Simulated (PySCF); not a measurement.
## `C=C[C@@H](C)CCl`, C$_{5}$H$_{9}$Cl

Geometry:
```csv
atom,x (Å),y (Å),z (Å)
C1,1.727,-0.292,-0.061
C2,0.458,0.023,0.200
C3,-0.684,-0.109,-0.769
C4,-1.763,-1.043,-0.227
C5,-1.224,1.285,-1.072
Cl6,-2.499,1.267,-2.329
H7,2.025,-0.683,-1.039
H8,2.512,-0.176,0.691
H9,0.196,0.409,1.195
H10,-0.293,-0.522,-1.715
H11,-2.155,-0.674,0.735
H12,-2.603,-1.113,-0.932
H13,-1.357,-2.051,-0.062
H14,-1.667,1.744,-0.175
H15,-0.424,1.941,-1.441
```

Method used: quadratic response CAM-B3LYP/def2-TZVPD first hyperpolarisability, Taylor convention, gas phase in PySCF 2.14.0. Geometry: PBE0-D3(BJ)/def2-SVP.

Problem. Give the tensor of the second harmonic β(−2ω;ω,ω) at 1907 nm in the axes of these coordinates.

Solution. In au, Taylor convention; rows are the first index (the induced dipole):
```
      xx    yy    zz     xy    xz    yz
x   -3.3  +0.7  +8.6  -21.2  +3.5  -8.9
y  -21.1  -0.7  -9.0   +0.6  -8.9  +2.6
z   +3.5  +2.7  +0.6   -8.9  +8.4  -9.0
```
Norm of βᵢ = ⅓ Σⱼ (βᵢⱼⱼ + βⱼᵢⱼ + βⱼⱼᵢ): 32.1 au, hyper-Rayleigh value 17.4 au.

Run time: the PySCF run behind this (15 atoms in its input) took 2.3 min (wall time) on one thread of Arm Neoverse V1, with a peak memory of 1.2 GiB. The host was shared with other jobs, which can slow a run.
